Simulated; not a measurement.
Diatomic PH, multiplicity 3 (the spin of the measured ground state).

D_e counts from the fitted minimum to each atom's lowest state at the same level, without counterpoise.

Run with an electronic-structure code. Values without a source in brackets are computed.

**Question.** Predict the bond energy D_e from r2SCAN/def2-TZVPP.

**Answer.** 3.27 eV
